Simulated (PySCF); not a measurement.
PySCF input:

```python
from pyscf import gto, scf, dft

mol = gto.M(
    atom='''
    C    -0.13468339   -1.70254242   -0.01346726
    C     0.62070568   -0.59582440   -0.00184907
    C     0.02614069    0.67530082    0.00522470
    H    -1.21651456   -1.66781317   -0.01784364
    H     0.33619508   -2.67690930   -0.01882473
    H     1.70529948   -0.60535527    0.00272993
    N    -0.43629138    1.72086322    0.01115740
    H    -0.84391818    2.64243120    0.01638639
    ''',
    basis='def2-tzvpd',
    charge=1,
    spin=0,
    verbose=4,
)

mf = dft.RKS(mol, xc='tpssh').density_fit(auxbasis='def2-universal-jkfit')
mf.grids.level = 3
mf.conv_tol = 1e-9
mf.max_cycle = 100
mf.max_memory = 1500
mf.kernel()
if not mf.converged:
    mf = mf.newton()
    mf.kernel(mf.make_rdm1())
mf.analyze()
```

Q: What final total energy does it print?

A: -171.22043 Eh (TPSSh/def2-TZVPD).
